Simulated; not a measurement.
# C2H3Cl2N, SMILES NC(Cl)=CCl: vertical energies of changing the electron count

Program: the program's Python interface.

At the Python prompt:
```pycon
>>> import dft
>>> def single_point(molecule, charge=0, unpaired=0):
...     calc = (
...         molecule.calculation()
...         .basis(gaussian="def2-SVPD")
...         .functional("PBE")
...     )
...     if charge:
...         calc = calc.charge(charge)
...     if unpaired:
...         calc = calc.spin("collinear", total=unpaired)
...     report = calc.run(threads=1, pin="off").report
...     if report["published_state_doubts"]:
...         print("  doubts:", report["published_state_doubts"])
...     return report["free_energy_ev"]
...
>>> GEOMETRY = """
... N     0.63350    1.04710    0.31330
... C     0.19430   -0.22280    0.30720
... Cl    0.59850   -0.97720    1.77900
... C    -0.37870   -0.89480   -0.63720
... Cl   -0.95480   -0.23500   -2.14450
... H     0.60320    1.50150    1.23670
... H     0.08560    1.65500   -0.35990
... H    -0.68950   -1.93090   -0.55040
... """
>>> geometry = dft.Crystal.molecule()
>>> for line in GEOMETRY.strip().splitlines():
...     symbol, *xyz = line.split()
...     geometry = geometry.atom(symbol, [float(v) for v in xyz])
...
>>> parent = single_point(geometry, 0, 0)
>>> cation = single_point(geometry, 1, 1)
>>> print(f"E(N)   = {parent:.5f} eV")
E(N)   = -28632.91951 eV
>>> print(f"E(N-1) = {cation:.5f} eV  (1 unpaired)")
E(N-1) = -28624.41317 eV  (1 unpaired)
>>> print(f"vertical ionisation energy {cation - parent:.3f} eV")
vertical ionisation energy 8.506 eV
>>> anion = single_point(geometry, -1, 1)
>>> print(f"E(N+1) = {anion:.5f} eV  (1 unpaired)")
E(N+1) = -28631.78169 eV  (1 unpaired)
>>> print(f"vertical electron affinity {parent - anion:.3f} eV" + ("" if anion < parent else " (unbound in this basis)"))
vertical electron affinity -1.138 eV (unbound in this basis)
>>> print(f"fundamental gap IP - EA = {cation + anion - 2 * parent:.3f} eV")
fundamental gap IP - EA = 9.644 eV
```

At this unrelaxed geometry removing an electron costs 8.51 eV and an added one is unbound in this basis (by 1.14 eV).

Notes:
- Total energies depend on the basis set; only differences at equal settings carry meaning.
- The geometry is a force-field or estimated start, not a minimum of this method, and the basis set is short of its limit. All parts are taken at fixed geometry, without zero-point energy. At an unrelaxed start these energies can be a whole eV from those at the minimum, and a small affinity can change sign.
- A negative electron affinity means that the anion is unbound here; its size hangs on the basis and tends to about zero as the basis grows, and so does its part in any gap built on it.
- The whole script took 32 s on 1 thread of Arm Neoverse V1, on a shared host, peak memory 0.33 GiB.
